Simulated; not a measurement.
Input for the program: R-revPBE/def2-TZVPPD on CHN (SMILES C#N). Files ending in .json are basis or fitting sets from the Basis Set Exchange.

Input:
```yaml
crystal:
  periodic: [false, false, false]
  atoms:
    - {symbol: C, position_ang: [0.01579818, 0.11157820, 4.61020000]}
    - {symbol: N, position_ang: [1.02448437, -0.42843449, 4.68159111]}
    - {symbol: H, position_ang: [-0.92177482, 0.61162642, 4.52077148]}
basis:
  gaussian:
    orbitals: def2-TZVPPD.json
hamiltonian:
  xc: {name: revPBE}
scf: {lower_state_search: off}
```

The head of its log:

```
WARN dft: RAYON_NUM_THREADS=1 ignored (pool sized by the plan → 1); use --threads N
Functional definition: revPBE
these checks for a lower state are left out or cut short: stability, starts, cluster_reference, orbital_swaps, neighbouring_geometries, increment
integrals: 0.01 GiB planned
412 factors; their error is unknown
mean field: 0.16 GiB planned
mean field evaluation 1: about -2538.1137 eV, gradient 4.6e1 eV
mean field evaluation 2: about -2522.7252 eV, gradient 8.9e1 eV
```

**Question.** What total energy does the run end on?

**Answer.** -93.4394 hartree.
